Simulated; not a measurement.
Input file:

```yaml
crystal:
  periodic: [false, false, false]
  atoms:
    - {symbol: B, position_ang: [0.000000, 0.000000, 0.180933]}
    - {symbol: S, position_ang: [0.000000, 0.000000, -1.416867]}
    - {symbol: H, position_ang: [0.000000, 0.000000, 1.235933]}
basis:
  gaussian: {orbitals: def2-SVP}
correlation: {method: fic_mrcisd_q, electrons: valence, active_space: {window: {electrons: 2, orbitals: 6}, states: [{multiplicity: 1, weights: [1, 1, 1, 1]}]}}
```

```sh
$ dft run in.yaml --threads 1 --pin off --events-out ev --progress --plain --max-ram 2393MiB
```

The program prints:

```
596 factors; integrals over basis functions are off by at most 1.4e-7 eV
mean field evaluation 1: about -11500.2778 eV, gradient 1.4e1 eV
mean field evaluation 2: about -11500.2795 eV, gradient 1.4e1 eV
mean field evaluation 4: about -11501.0712 eV, gradient 1.8e0 eV
mean field evaluation 8: about -11501.0853 eV, gradient 1.8e-4 eV
mean field -11501.08533625 eV, -422.6570903916 hartree, gradient 1.1e-6 eV, S^2 0.000000; 0 other end points of the search recorded, 0 dependent functions left out
reference -11501.08533625 eV, -422.6570903916 hartree; 11, 11 occupied and 26, 26 virtual orbitals, 596 factors
state -11501.41515701 eV, -422.6692110811 hartree
state -11496.02234539 eV, -422.4710289094 hartree
state -11493.66989344 eV, -422.3845778947 hartree
state -11491.85023841 eV, -422.3177068056 hartree
contracted CI cycle   1: correlation 0.00000000 eV, 0.0000000000 hartree, residual 1.90e1 eV
contracted CI cycle   2: correlation -5.24010530 eV, -0.1925703180 hartree, residual 3.52e0 eV
contracted CI cycle   3: correlation -5.46403605 eV, -0.2007996210 hartree, residual 1.04e0 eV
contracted CI cycle   4: correlation -5.48382556 eV, -0.2015268723 hartree, residual 3.56e-1 eV
contracted CI cycle   5: correlation -5.48668364 eV, -0.2016319047 hartree, residual 1.30e-1 eV
contracted CI cycle   6: correlation -5.48701010 eV, -0.2016439018 hartree, residual 4.25e-2 eV
...
state -11501.41515701 eV, -422.6692110811 hartree; corrected -11507.47575595 eV, -422.8919339839 hartree
...
state -11496.02234539 eV, -422.4710289094 hartree; corrected -11501.74777587 eV, -422.6814345986 hartree
...
state -11493.66989344 eV, -422.3845778947 hartree; corrected -11501.26012703 eV, -422.6635138344 hartree
contracted CI cycle   1: correlation 0.00000000 eV, 0.0000000000 hartree, residual 1.85e1 eV
contracted CI cycle   2: correlation -5.16131841 eV, -0.1896749531 hartree, residual 3.10e0 eV
contracted CI cycle   3: correlation -5.35308462 eV, -0.1967222314 hartree, residual 9.28e-1 eV
contracted CI cycle   4: correlation -5.37061460 eV, -0.1973664461 hartree, residual 3.11e-1 eV
contracted CI cycle   5: correlation -5.37289249 eV, -0.1974501572 hartree, residual 1.07e-1 eV
contracted CI cycle   6: correlation -5.37316014 eV, -0.1974599930 hartree, residual 3.68e-2 eV
contracted CI cycle   7: correlation -5.37319203 eV, -0.1974611649 hartree, residual 1.31e-2 eV
contracted CI cycle   8: correlation -5.37319605 eV, -0.1974613128 hartree, residual 4.38e-3 eV
contracted CI cycle   9: correlation -5.37319653 eV, -0.1974613305 hartree, residual 1.61e-3 eV
contracted CI cycle  10: correlation -5.37319660 eV, -0.1974613330 hartree, residual 6.57e-4 eV
state -11491.85023841 eV, -422.3177068056 hartree; corrected -11497.79873448 eV, -422.5363100043 hartree
Total energy: -11502.07059833 eV, -422.6932981053 hartree
```

Natural occupations, averaged over the states: 1.2437 0.2517 0.2500 0.2499 0.0029 0.0018.

The total printed last is the weighted mean of the 4 states, 5.405 eV above the lowest of them, and is no single state's energy.

Ran on 1 thread of Arm Neoverse V2, shared host: 3.7 s wall, 0.17 GiB peak host memory.
